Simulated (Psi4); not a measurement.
# SiH2Cl− (SMILES [SiH2-]Cl) at M06-L/aug-cc-pVQZ (density fitting)

What is the vertical ionisation energy of SiH2Cl− at M06-L/aug-cc-pVQZ (density fitting)? 

Program for the calculation: Psi4 1.11.

3 further runs of the same task are left out: 3 set aside as unsound or not needed.

## 1. Starting point

SiH2Cl− has 4 atoms, charge -1, and is taken as a singlet. SMILES: `[SiH2-]Cl`. Geometry: relaxed at GFN2-xTB.

Bond lengths: Si1–Cl2 2.290 Å, Si1–H3 1.492 Å, Si1–H4 1.493 Å. Angles: Cl2–Si1–H3 95.2°, Cl2–Si1–H4 94.9°, H3–Si1–H4 98.8°.

## 2. A single-point energy at M06-L/aug-cc-pVQZ (density fitting)

File clh2si.in:

```
memory 1.6 GB

molecule geom {
  -1 1
  Si
  Cl 1 2.28981
  H 1 1.491995 2 95.20094
  H 1 1.49262 3 98.76384 2 95.78484
}

set globals {
  basis    aug-cc-pVQZ
  scf_type df
}

energy("m06-l")
```

The run is started by

```bash
$ psi4 -n 1 clh2si.in clh2si.out
```

clh2si.out:

```text
[...]
  Running in c1 symmetry.
[...]
  Nuclear repulsion =   71.497302897889298
[...]
  Multiplicity = 1
[...]
  Nalpha       = 17
  Nbeta        = 17
[...]
    Number of basis functions: 260
[...]
   @DF-RKS iter   1:  -750.84559650680274   -3.49133e-01   1.74663e-03 DIIS/ADIIS
[...]
   @DF-RKS iter  10:  -750.97918456592924   -1.01476e-07   4.48703e-07 DIIS
[...]
    Orbital Energies [Eh]
    ---------------------
    Doubly Occupied:
       1A   -100.958499     2A    -65.621065     3A     -9.178355
       4A     -6.883405     5A     -6.878969     6A     -6.878637
       7A     -5.024631     8A     -3.338307     9A     -3.332814
      10A     -3.329792    11A     -0.553117    12A     -0.270019
      13A     -0.126317    14A     -0.123018    15A     -0.087611
      16A     -0.070660    17A      0.020781
[...]
  @DF-RKS Final Energy:  -750.97918456592924
   => Energetics <=
    Nuclear Repulsion Energy =             71.4973028978892984
    One-Electron Energy =               -1188.1253480400548597
    Two-Electron Energy =                 415.7625908469890987
    DFT Exchange-Correlation Energy =     -50.1137302707527823
    Empirical Dispersion Energy =           0.0000000000000000
    VV10 Nonlocal Energy =                  0.0000000000000000
    Total Energy =                       -750.9791845659292449
[...]
 Multipole Moments:
 ------------------------------------------------------------------------------------
     Multipole            Electronic (a.u.)      Nuclear  (a.u.)        Total (a.u.)
 ------------------------------------------------------------------------------------
 L = 1.  Multiply by 2.5417464519 to convert [e a0] to [Debye]
 Dipole X            :          1.1746453           -1.3535616           -0.1789163
 Dipole Y            :         -0.9950469            1.1490174            0.1539705
 Dipole Z            :          4.3230898           -3.5480183            0.7750715
 Magnitude           :                                                    0.8102184
[...]
```

It took 21 s on 1 thread of Intel Xeon 6975P-C (Granite Rapids), shared host; peak memory 1.3 GiB.

## 3. Doublet neutral SiH2Cl

File clh2si.inp:

```
memory 1600 mb

molecule molecule1 {
  0 2
  Si    -0.487890     0.431230     0.253920
  Cl     1.672110    -0.122480     0.774530
  H     -0.971070    -0.977580     0.165380
  H     -0.213160     0.668840    -1.193830
}

set basis aug-cc-pVQZ
set reference uks
set scf_type df

E, wfn = energy("m06-l", return_wfn=True)
print_variables()
```

The run is started by

```bash
$ psi4 clh2si.inp clh2si.out -n 1
```

clh2si.out:

```text
[...]
  Running in c1 symmetry.
[...]
  Nuclear repulsion =   71.497305364403658
[...]
  Multiplicity = 2
[...]
  Nalpha       = 17
  Nbeta        = 16
[...]
    Number of basis functions: 260
[...]
   @DF-UKS iter   1:  -750.84029061657827   -3.43827e-01   1.31904e-03 DIIS/ADIIS
[...]
   @DF-UKS iter   9:  -750.89773581750842   -1.27685e-07   4.97071e-07 DIIS
[...]
   @S^2 Observed:                7.532602580E-01
[...]
    Orbital Energies [Eh]
    ---------------------
    Alpha Occupied:
       1A   -101.172632     2A    -65.902613     3A     -9.390888
       4A     -7.097420     5A     -7.092032     6A     -7.090394
       7A     -5.303028     8A     -3.615906     9A     -3.613036
      10A     -3.610012    11A     -0.762251    12A     -0.516025
      13A     -0.351140    14A     -0.343779    15A     -0.300588
      16A     -0.275290    17A     -0.246688
    Alpha Virtual:
      18A     -0.067510    19A     -0.014400    20A     -0.013701
      21A      0.009815    22A      0.015660    23A      0.022921
      24A      0.040574    25A      0.047526    26A      0.050097
[...]
  @DF-UKS Final Energy:  -750.89773581750842
   => Energetics <=
    Nuclear Repulsion Energy =             71.4973053644036582
    One-Electron Energy =               -1180.3516016255798604
    Two-Electron Energy =                 407.8334339048360562
    DFT Exchange-Correlation Energy =     -49.8768734611682945
    Empirical Dispersion Energy =           0.0000000000000000
    VV10 Nonlocal Energy =                  0.0000000000000000
    Total Energy =                       -750.8977358175084191
[...]
 Multipole Moments:
 ------------------------------------------------------------------------------------
     Multipole            Electronic (a.u.)      Nuclear  (a.u.)        Total (a.u.)
 ------------------------------------------------------------------------------------
 L = 1.  Multiply by 2.5417464519 to convert [e a0] to [Debye]
 Dipole X            :          2.3437048           -3.3105746           -0.9668697
 Dipole Y            :          0.6097048           -0.2807578            0.3289471
 Dipole Z            :          2.0351260           -2.1684265           -0.1333006
 Magnitude           :                                                    1.0299574
[...]
```

Run time: 32 s. Hardware: 1 thread of Intel Xeon 6975P-C (Granite Rapids), shared host; peak memory 1.3 GiB.

## 4. What came out

Level: M06-L/aug-cc-pVQZ (density fitting).

| quantity | value |
| --- | --- |
| singlet SiH2Cl−: total energy | -750.97918 Eh |
| singlet SiH2Cl−: HOMO energy | 0.57 eV |
| singlet SiH2Cl−: LUMO energy | 2.97 eV |
| singlet SiH2Cl−: HOMO–LUMO gap (to an unbound level, set by the basis) | 2.40 eV |
| doublet neutral SiH2Cl: total energy | -750.89774 Eh |
| doublet neutral SiH2Cl: dipole moment | 2.62 D |
| doublet neutral SiH2Cl: HOMO energy (highest over α and β) | -6.71 eV |
| doublet neutral SiH2Cl: LUMO energy (lowest over α and β) | -5.01 eV |
| doublet neutral SiH2Cl: ⟨S²⟩ | 0.753 |
| vertical detachment energy (to the doublet neutral) | 2.216 eV |

What this shows: Removing an electron at fixed nuclei costs 2.22 eV (51 kcal/mol). −ε(HOMO) before ionisation, -0.57 eV, is 2.78 eV below this ionisation energy. The HOMO (singlet SiH2Cl−) lies at positive energy, 0.57 eV, as semi-local functionals often give for anions; only total energies tell whether the electron is bound.
